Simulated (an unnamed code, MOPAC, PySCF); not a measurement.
Complex: CH4O (SMILES CO) (first 6 atoms) with CH4O (SMILES CO); geometry from B3LYP-D3(BJ)/def2-TZVP, rigid monomers moved along the line of their centres of mass till O2···H12 is 2.62 Å.
(charge 0, multiplicity 1):
```xyz
12

C      0.67965     0.15443    -0.06062
O     -0.51370     0.21170     0.72399
H      1.01781    -0.87471    -0.20692
H      1.44327     0.69474     0.49463
H      0.53995     0.63631    -1.03192
H     -1.21289    -0.27054     0.27076
C      0.57182     0.06543     4.90092
O      0.47063    -0.97050     3.94307
H      1.17040     0.91093     4.53926
H      1.06572    -0.34764     5.78087
H     -0.41015     0.44613     5.20714
H      0.04539    -0.61243     3.14731
```

Counterpoise-corrected where a basis set is named; no monomer relaxation. Rows marked so take none.

Rows in 3-21G carry no dispersion term and start afresh at each structure. The state that PM3 reach isn't checked.

The values were computed with the unnamed code with Gaussian orbitals; MOPAC for PM3 (differences of heats of formation); PySCF for 3-21G rows.

### Question
One of these levels gives -5.6 kJ/mol for the interaction energy. Which?
A. HF/3-21G (no counterpoise)
B. HF/aug-cc-pVDZ
C. PM3
D. r2SCAN/def2-TZVPPD

### Answer
C, PM3. The others give -22.5 (HF/3-21G (no counterpoise)), -11.7 (HF/aug-cc-pVDZ), -13.1 (r2SCAN/def2-TZVPPD)
